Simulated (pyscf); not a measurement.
Optimised with ωB97X-D3(BJ)/def2-SVP in PySCF.

Question: H₂Al–SH (SMILES [AlH2][SH]) + H₂ (SMILES [H][H]) -> H₂S (SMILES S) + AlH₃ (SMILES [AlH3])
Surface: singlet. Broken: Al–S, H–H. Formed: H–S, Al–H. Give ΔE‡ and ΔE from ωB97M-D3(BJ)/def2-TZVP, relative to the separated reactants.

Answer: ΔE‡ = 104.3 kJ/mol, ΔE = +101.1 kJ/mol. Zero-point energy shifts the barrier by +9.6 kJ/mol. It is a four-centre exchange, with an imaginary mode of 1147i cm⁻¹. On the product side the descent ends in an adduct with a Al–S contact, 72.8 kJ/mol under the separated species and 62.4 kJ/mol under the saddle at ωB97X-D3(BJ)/def2-TZVP. What is counted as broken (Al–S) persists as a longer contact in the product adduct; parting that adduct is a step of its own. This is the saddle that the search found; another between the same sides may lie lower.
